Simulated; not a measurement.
Input (RPA@PBE/cc-pVTZ):

Input:
```yaml
crystal:
  periodic: [false, false, false]
  atoms:
    - {symbol: C, position_ang: [0.00724967, -0.72295051, 0.71906962]}
    - {symbol: C, position_ang: [0.04562440, 0.68254748, 0.81501059]}
    - {symbol: C, position_ang: [-0.04432848, -0.81177839, -0.68647340]}
    - {symbol: C, position_ang: [-0.00734761, 0.73271783, -0.72878450]}
    - {symbol: H, position_ang: [0.01502855, -1.49867503, 1.49062995]}
    - {symbol: H, position_ang: [-0.51892031, 1.32167605, 1.50036933]}
    - {symbol: H, position_ang: [0.52058812, -1.48799353, -1.33494466]}
    - {symbol: H, position_ang: [0.87841978, 1.16576513, -1.21872836]}
    - {symbol: H, position_ang: [-0.90230394, 1.21600897, -1.15026007]}
basis:
  gaussian:
    orbitals: cc-pVTZ
hamiltonian:
  xc: pbe
total_charge: -1
magnetization: {spin_polarized: false}
correlation: {method: rpa, electrons: outside_noble_gas}
```

Output:

```
Functional definition: PBE
integrals: 0.29 GiB planned
1083 factors; integrals over basis functions are off by at most 1.1e-3 eV
mean field: 1.00 GiB planned
mean field evaluation 1: about -4216.1065 eV, gradient 4.7e1 eV
mean field evaluation 2: about -4216.0932 eV, gradient 4.7e1 eV
mean field evaluation 4: about -4222.0096 eV, gradient 6.8e0 eV
mean field evaluation 8: about -4222.1136 eV, gradient 2.5e-1 eV
mean field evaluation 16: about -4222.1137 eV, gradient 1.0e-5 eV
mean field -4222.11371081 eV, -155.1598170208 hartree, gradient 1.1e-6 eV, S^2 0.000000; 0 other end points of the search recorded, 0 dependent functions left out
4 core orbitals not correlated
reference -4196.89219139 eV, -154.2329432780 hartree; 11, 11 occupied and 175, 175 virtual orbitals, 1083 factors
Total energy: -4227.05046026 eV, -155.3412392170 hartree
```

It need not be the lowest isomer of its formula. Whether it binds its extra electron was not tested at this geometry.
